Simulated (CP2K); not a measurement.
# A workflow on C4H4ClF (SMILES FC1=CCC1Cl)

We compute a structure relaxation (PM6), then molecular dynamics (PM6) of C4H4ClF. 

The results are computed with CP2K 2026.2.

4 further runs of the same task are left out: 4 set aside as unsound or not needed.

## Step 1: The molecule

The species is C4H4ClF (10 atoms), meant as a singlet with charge 0. As SMILES, `FC1=CCC1Cl`. The coordinates come from a GFN2-xTB relaxation. The run starts from this shape.

Bond lengths: F1–C2 1.330 Å, C2–C3 1.327 Å, C3–C4 1.511 Å, C2–C5 1.497 Å, C4–C5 1.554 Å, C5–Cl6 1.779 Å, C3–H7 1.071 Å, C4–H8 1.088 Å, C4–H9 1.088 Å, C5–H10 1.089 Å. Some angles: F1–C2–C3 134.6°, F1–C2–C5 129.5°, C3–C2–C5 95.9°, C2–C3–C4 92.7°, C3–C4–C5 86.5°, C2–C5–C4 84.8°, C2–C5–Cl6 116.0°, C4–C5–Cl6 115.0°, C2–C3–H7 135.1°, C4–C3–H7 132.2°.

## Step 2: A geometry optimisation at PM6 (run 1)

Contents of calc.inp:

```
&GLOBAL
   PROJECT_NAME calc
   RUN_TYPE GEO_OPT
   PRINT_LEVEL LOW
&END GLOBAL

&FORCE_EVAL
   METHOD Quickstep
   &DFT
      &QS
         METHOD PM6
         EPS_DEFAULT 1.0E-10
         &SE
            &COULOMB
               CUTOFF [angstrom] 50
               RC_RANGE [angstrom] 0
            &END COULOMB
            &EXCHANGE
               CUTOFF [angstrom] 50
               RC_RANGE [angstrom] 0
            &END EXCHANGE
         &END SE
      &END QS
      # no periodic images
      &POISSON
         PERIODIC NONE
         POISSON_SOLVER ANALYTIC
      &END POISSON
      &SCF
         SCF_GUESS ATOMIC
         EPS_SCF 1.0E-06
         MAX_SCF 80
         &DIAGONALIZATION
            ALGORITHM STANDARD
         &END DIAGONALIZATION
         &MIXING
            METHOD DIRECT_P_MIXING
            ALPHA 0.4
         &END MIXING
      &END SCF
      # extra output
      &PRINT
         &MOMENTS
            PERIODIC F
            REFERENCE COM
            MAX_MOMENT 1
         &END MOMENTS
         &MULLIKEN OFF
         &END MULLIKEN
         &HIRSHFELD OFF
         &END HIRSHFELD
      &END PRINT
   &END DFT
   # structure
   &SUBSYS
      &CELL
         ABC 15.7 16 14.9
         PERIODIC NONE
      &END CELL
      &COORD
         F      2.254400     0.542160    -0.681470
         C      1.062960     0.128640    -0.258940
         C      0.637620    -0.887150     0.481990
         C     -0.808170    -0.466270     0.358780
         C     -0.294740     0.693690    -0.538460
         Cl    -0.603950     2.327500     0.092740
         H      1.106490    -1.711650     0.980290
         H     -1.267970    -0.130810     1.285480
         H     -1.464250    -1.174810    -0.143460
         H     -0.622390     0.678700    -1.576970
      &END COORD
      &TOPOLOGY
         &CENTER_COORDINATES
         &END CENTER_COORDINATES
      &END TOPOLOGY
   &END SUBSYS
&END FORCE_EVAL

&MOTION
   &GEO_OPT
      OPTIMIZER BFGS
      MAX_ITER 100
      MAX_FORCE 4.5E-04
      RMS_FORCE 3.0E-04
   &END GEO_OPT
   # extra output
   &PRINT
      &TRAJECTORY
         &EACH
            GEO_OPT 1
         &END EACH
      &END TRAJECTORY
      &FORCES ON
         &EACH
            GEO_OPT 1
         &END EACH
      &END FORCES
      &RESTART OFF
      &END RESTART
      &RESTART_HISTORY OFF
      &END RESTART_HISTORY
   &END PRINT
&END MOTION
```

Run with:

```sh
$ OMP_NUM_THREADS=1 cp2k.psmp -i calc.inp -o calc.out
```

Standard output:

```text
CP2K| version string:                                       CP2K version 2026.2
[...]
 GLOBAL| Method name                                                        CP2K
[...]
 GLOBAL| Run type                                                        GEO_OPT
[...]
                             - Atoms:                                         10
[...]
                             - Spherical basis functions:                     33
[...]
 Number of electrons:                                                         34
[...]
     1 P_Mix/Diag. 0.40E+00    0.0     0.72787182       -39.3989615995 -3.94E+01
[...]
  *** SCF run converged in    18 steps ***
[...]
 ENERGY| Total FORCE_EVAL ( QS ) energy [hartree]            -46.611977310261793
[...]
 OPT| Step number                                                              0
[...]
 OPT| Total energy [hartree]                                      -46.6119773103
[...]
 OPT| Step number                                                             12
[...]
 OPT| Total energy [hartree]                                      -46.6143287858
[...]
 OPT| Step number                                                             13
[...]
 OPT| Total energy [hartree]                                      -46.6143289280
[...]
 ***                    GEOMETRY OPTIMIZATION COMPLETED                      ***
[...]
     8 DIIS/Diag.  0.20E-06    0.0     0.00000067       -46.6143289280 -1.04E-11
  *** SCF run converged in     8 steps ***
  Core-core repulsion energy [eV]:                           2829.65603563370541
  Core Hamiltonian energy [eV]:                             -2053.32940404637020
  Two-electron integral energy [eV]:                        -4089.53405852544938
  Electronic energy [eV]:                                   -4098.09643330909512
  Total energy [eV]:                                        -1268.44039767538970
  Atomic reference energy [eV]:                              1267.61677541212202
  Heat of formation [kcal/mol]:                               -18.99318210232362
[...]
 SE_DIPOLE| Moment [Debye]          1.16561362       1.93956484       0.21198952
 SE_DIPOLE| Derivative [a.u.]       0.00000000       0.00000000       0.00000000
 ENERGY| Total FORCE_EVAL ( QS ) energy [hartree]            -46.614328927992844
[...]
```

Wall time 0.85 s (1 thread of Arm Neoverse N1, shared host); peak memory 0.14 GiB.

Steps, from the record of the run:

| step | energy from the first frame kept (eV) | largest force (eV/Å) |
| --- | --- | --- |
| 1 | 0.0000 | 0.7165 |
| 2 | -0.0069 | 0.2574 |
| 3 | -0.0101 | 0.1418 |
| 4 | -0.0107 | 0.0351 |
| 5 | -0.0110 | 0.0318 |
| 6 | -0.0112 | 0.0366 |
| 7 | -0.0113 | 0.0232 |
| 8 | -0.0113 | 0.0148 |
| 9 | -0.0114 | 0.0171 |
| 10 | -0.0114 | 0.0191 |
| 11 | -0.0115 | 0.0115 |
| 12 | -0.0115 | 0.0057 |
| 13 | -0.0115 | 0.0033 |
| 14 | -0.0115 | 0.0033 |

After the run. Bond lengths: F1–C2 1.308 Å, C2–C3 1.344 Å, C3–C4 1.528 Å, C2–C5 1.520 Å, C4–C5 1.570 Å, C5–Cl6 1.763 Å, C3–H7 1.062 Å, C4–H8 1.098 Å, C4–H9 1.096 Å, C5–H10 1.102 Å. Some angles: F1–C2–C3 135.4°, F1–C2–C5 128.7°, C3–C2–C5 96.0°, C2–C3–C4 92.5°, C3–C4–C5 86.9°, C2–C5–C4 84.5°, C2–C5–Cl6 113.6°, C4–C5–Cl6 113.6°, C2–C3–H7 137.5°, C4–C3–H7 130.0°.

## Step 3: Molecular dynamics at PM6 (NVT dynamics, thermostat CSVR) (run 2)

Contents of run.inp:

```
&GLOBAL
   PROJECT run
   RUN_TYPE MD
   PRINT_LEVEL LOW
   SEED 4864
&END GLOBAL

&FORCE_EVAL
   METHOD QS
   &DFT
      CHARGE 0
      MULTIPLICITY 1
      &QS
         METHOD PM6
         EPS_DEFAULT 1.0E-10
         &SE
            &COULOMB
               CUTOFF [angstrom] 50
               RC_RANGE [angstrom] 0
            &END COULOMB
            &EXCHANGE
               CUTOFF [angstrom] 50
               RC_RANGE [angstrom] 0
            &END EXCHANGE
         &END SE
      &END QS
      &POISSON
         PERIODIC NONE
         POISSON_SOLVER ANALYTIC
      &END POISSON
      &SCF
         SCF_GUESS ATOMIC
         EPS_SCF 1.0E-06
         MAX_SCF 80
         &DIAGONALIZATION
            ALGORITHM STANDARD
         &END DIAGONALIZATION
         &MIXING
            METHOD DIRECT_P_MIXING
            ALPHA 0.4
         &END MIXING
      &END SCF
      &PRINT
         &MOMENTS
            PERIODIC F
            REFERENCE COM
            MAX_MOMENT 1
         &END MOMENTS
         &MULLIKEN OFF
         &END MULLIKEN
         &HIRSHFELD OFF
         &END HIRSHFELD
      &END PRINT
   &END DFT
   &SUBSYS
      &CELL
         ABC [angstrom] 15.7 16 14.9
         PERIODIC NONE
      &END CELL
      &COORD
         F      9.698651     8.255072     6.905998
         C      8.534613     7.824280     7.319583
         C      8.109262     6.805214     8.085689
         C      6.646860     7.225490     7.951061
         C      7.154665     8.393074     7.032377
         Cl     6.894381     9.995837     7.720317
         H      8.538963     5.989956     8.613830
         H      6.169766     7.546916     8.886582
         H      5.989862     6.500793     7.457093
         H      6.812230     8.384118     5.984896
      &END COORD
      &TOPOLOGY
         &CENTER_COORDINATES
         &END CENTER_COORDINATES
      &END TOPOLOGY
   &END SUBSYS
&END FORCE_EVAL

&MOTION
   &MD
      ENSEMBLE NVT
      STEPS 30
      TIMESTEP 0.25
      TEMPERATURE 500
      &THERMOSTAT
         TYPE CSVR
         REGION GLOBAL
         &CSVR
            TIMECON [fs] 50
         &END CSVR
      &END THERMOSTAT
   &END MD
   &PRINT
      &TRAJECTORY
         &EACH
            MD 1
         &END EACH
      &END TRAJECTORY
      &FORCES ON
         &EACH
            MD 1
         &END EACH
      &END FORCES
      &RESTART OFF
      &END RESTART
      &RESTART_HISTORY OFF
      &END RESTART_HISTORY
   &END PRINT
&END MOTION
```

Run with:

```sh
$ OMP_NUM_THREADS=1 cp2k.psmp -i run.inp > run.out 2>&1
```

Standard output:

```text
CP2K| version string:                                       CP2K version 2026.2
[...]
 GLOBAL| Method name                                                        CP2K
[...]
 GLOBAL| Run type                                                             MD
[...]
                             - Atoms:                                         10
[...]
                             - Spherical basis functions:                     33
[...]
 Number of electrons:                                                         34
[...]
     1 P_Mix/Diag. 0.40E+00    0.0     0.72242759       -39.4322711599 -3.94E+01
[...]
  *** SCF run converged in    18 steps ***
[...]
 ENERGY| Total FORCE_EVAL ( QS ) energy [hartree]            -46.614328928045154
[...]
 MD| Step number                                                               1
[...]
     8 DIIS/Diag.  0.17E-06    0.0     0.00000030       -46.6048754897 -5.61E-11
  *** SCF run converged in     8 steps ***
  Core-core repulsion energy [eV]:                           2820.29417778711013
  Core Hamiltonian energy [eV]:                             -2053.19460885265789
  Two-electron integral energy [eV]:                        -4070.56545094499097
  Electronic energy [eV]:                                   -4088.47733432515270
  Total energy [eV]:                                        -1268.18315653804279
  Atomic reference energy [eV]:                              1267.61677541212202
  Heat of formation [kcal/mol]:                               -13.06106008020654
[...]
 SE_DIPOLE| Moment [Debye]          0.96760904       2.16707659       0.23085727
 SE_DIPOLE| Derivative [a.u.]      -0.00018825      -0.00001560       0.00001984
 ENERGY| Total FORCE_EVAL ( QS ) energy [hartree]            -46.604875489729793
[...]
 MD| Temperature [K]                             192.151367           292.541020
[...]
```

Run time: 1.3 s. Hardware: 1 thread of Arm Neoverse N1, shared host; peak memory 0.14 GiB.

The path in brief:

| step | potential energy change (eV) | largest force (eV/Å) | temperature (K) |
| --- | --- | --- | --- |
| 0 | 0.0000 | 0.0033 | 500 |
| 2 | 0.0099 | 0.4467 | 458 |
| 4 | 0.0368 | 0.8436 | 410 |
| 6 | 0.0755 | 1.1821 | 381 |
| 8 | 0.1192 | 1.4485 | 361 |
| 10 | 0.1606 | 1.6339 | 295 |
| 12 | 0.1937 | 1.7332 | 273 |
| 14 | 0.2152 | 1.7474 | 238 |
| 16 | 0.2236 | 1.6799 | 202 |
| 18 | 0.2216 | 1.6897 | 241 |
| 20 | 0.2138 | 1.6726 | 232 |
| 22 | 0.2060 | 1.7184 | 253 |
| 24 | 0.2039 | 1.7365 | 259 |
| 26 | 0.2117 | 1.7249 | 263 |
| 28 | 0.2309 | 1.7920 | 239 |
| 30 | 0.2572 | 2.0131 | 192 |

## Step 4: Results

```
                                      quantity           value
           run 1, PM6: total energy at the end    -46.61433 Eh
                     run 1, PM6: dipole moment          2.27 D
                 run 1, PM6: heat of formation  -19.0 kcal/mol
run 2, PM6: potential energy of the last frame    -46.60488 Eh
```

In words: The optimisation (run 1, PM6) took 13 steps. The run spans only 8 fs, so it is not equilibrated: the temperature averages 236 K over its second half, against 500 K at the start, as kinetic energy flows into the vibrations of a start near a minimum.
